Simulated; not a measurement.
The input, for the program:

```yaml
crystal:
  periodic: [false, false, false]
  atoms:
    - {symbol: B, position_ang: [0.000000, 0.000000, 4.119560]}
    - {symbol: Be, position_ang: [0.000000, 0.000000, -1.387440]}
    - {symbol: H, position_ang: [0.000000, 0.000000, -2.732119]}
basis:
  gaussian: {orbitals: cc-pVDZ}
magnetization: {spin_polarized: false}
hamiltonian: {pseudopotentials: {relativity: scalar}}
correlation: {method: ccsd_t, frozen_orbitals: {B: 0}}
scf: {lower_state_search: off}
output: {forces: true}
```

```sh
$ dft run in.yaml --threads 1 --pin off --events-out ev --progress --plain --max-ram 2393MiB
```

**Question.** How does this run end?

**Answer.** Refused. The input was made wrong on purpose (wrong frozen-orbital counts), so the run isn't a sound calculation of what was asked.
```
these checks for a lower state are left out or cut short: starts, cluster_reference, orbital_swaps, neighbouring_geometries, increment
Error: "frozen_orbitals" has no count for Be
```

The CCSD(T)/cc-pVDZ run behind this (3 atoms in its input) lasted 0.03 s of wall time on one thread of Intel Xeon at 2.6 GHz. The host was shared, and the program was a development build.
